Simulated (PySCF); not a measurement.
Gas-phase reaction: C4H8 (1-butene) + 2 C2H6 → 2 C4H10 (isobutane)

Energies from PySCF (xtb for GFN2), thermal terms from the rigid-rotor harmonic-oscillator model, ideal gas at 1 bar. The comparison is the NASA 1993 polynomial table, which mixes measured and estimated data. † marks an energy on the PBE0/def2-TZVP geometry and frequencies; other levels use their own. All species are closed-shell singlets. B3LYP is the form with VWN-RPA correlation.

| level | ΔH°(298 K), kJ |
|---|---|
| table | -101.7 |
| B3LYP/def2-TZVP† | -68.9 |
| BLYP/def2-TZVP† | -51.4 |
| GFN2-xTB | -139.6 |
| HF/def2-TZVP† | (withheld) |
| r2SCAN/def2-TZVP† | (withheld) |
| ωB97M-V/def2-TZVP† | (withheld) |

Fill in the missing entries.


- HF/def2-TZVP†, ΔH°(298 K), kJ: -67.4
- r2SCAN/def2-TZVP†, ΔH°(298 K), kJ: -99.9
- ωB97M-V/def2-TZVP†, ΔH°(298 K), kJ: -102.9
